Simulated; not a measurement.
Input:

Input:
```yaml
crystal:
  periodic: [false, false, false]
  atoms:
    - {symbol: Ga, position_ang: [0.00000000, 0.00000000, 0.00000000]}
basis:
  gaussian:
    orbitals: aug-cc-pVQZ
total_charge: 1
magnetization: {spin_polarized: false}
correlation: {method: ccsd_t, electrons: outside_noble_gas}
scf: {lower_state_search: full}
```

Question: What final total energy does it print?

Answer: -1923.09762 Eh (CCSD(T)/aug-cc-pVQZ). The basis has 93 functions.
